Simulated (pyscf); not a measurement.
Concerted two-bond exchange: HO–SiH₂–O–SiH₂–OH (SMILES O[SiH2]O[SiH2]O) → H₄O₃Si₂ (SMILES O[SiH]1O[SiH2]O1) + H₂ (SMILES [H][H])

Gas phase, singlet surface, charge 0. Bonds broken: O1–H6, Si4–H9. Bonds formed: O1–Si4, H6–H9. Structures and frequencies: ωB97X-D3(BJ)/def2-SVP in PySCF.

Transition state (Å):

```xyz
11

O      0.0962     0.9940    -0.8865
Si     0.8344    -0.5545    -0.7485
O     -0.5871    -1.1598    -0.1758
Si    -1.4747     0.3327    -0.1000
O     -1.7216     0.3961     1.5377
H     -0.5302     1.8914    -0.6159
H      1.9675    -0.5219     0.2046
H      1.2520    -1.0475    -2.0810
H     -1.5868     2.0775    -0.2184
H     -2.6116     0.1143    -1.0142
H     -2.1198     1.2169     1.8463
```

One imaginary mode, 1363i cm⁻¹; descent along it reached the two sides named, in the forms told below.

```csv
bond,change,reactant side (Å),saddle,product side
O1–H6,breaks,0.962,1.127,2.523
Si4–H9,breaks,1.488,1.752,3.5
O1–Si4,forms,3.5,1.877,1.695
H6–H9,forms,4.7,1.144,0.761
```

Electronic energies relative to the reactant's lowest minimum found (eV):

```tsv
level	barrier	reaction energy	reverse barrier
ωB97X-D3(BJ)/def2-TZVP	2.34	+0.19	2.15
PBE/def2-TZVP	2.04	+0.15	1.89
r²SCAN/def2-TZVP	2.17	+0.16	2.01
B3LYP-D3(BJ)/def2-TZVP	2.41	+0.29	2.12
PBE0-D3(BJ)/def2-TZVP	2.22	+0.26	1.96
M06-2X/def2-TZVP	2.40	+0.19	2.21
ωB97M-D3(BJ)/def2-TZVP	2.35	+0.24	2.11
HF/def2-TZVP	3.12	+0.34	2.79
```

With ωB97M-D3(BJ)/def2-TZVP energies and thermal terms (ideal gas, 1 atm, RRHO with modes under 100 cm⁻¹ raised to 100, one conformer, R ln 2 for rigid chiral ones), in eV:

```csv
T (K),ΔH‡,ΔG‡,ΔH,ΔG
298,2.17,2.23,+0.04,-0.26
600,2.15,2.30,+0.06,-0.58
900,2.14,2.38,+0.05,-0.90
1200,2.13,2.47,+0.03,-1.21
```

On the product side the descent ends in the ring with H₂ still beside it, 0.02 eV over the separated species and 2.13 eV under the saddle at ωB97X-D3(BJ)/def2-TZVP. Cyclic H₄O₃Si₂ (SMILES O[SiH]1O[SiH2]O1) is a four-membered Si₂O₂ ring closed by Si–O bonds; its two Si atoms sit close together across the ring without a regular Si–Si bond. One saddle was located; it need not be the lowest between these sides.
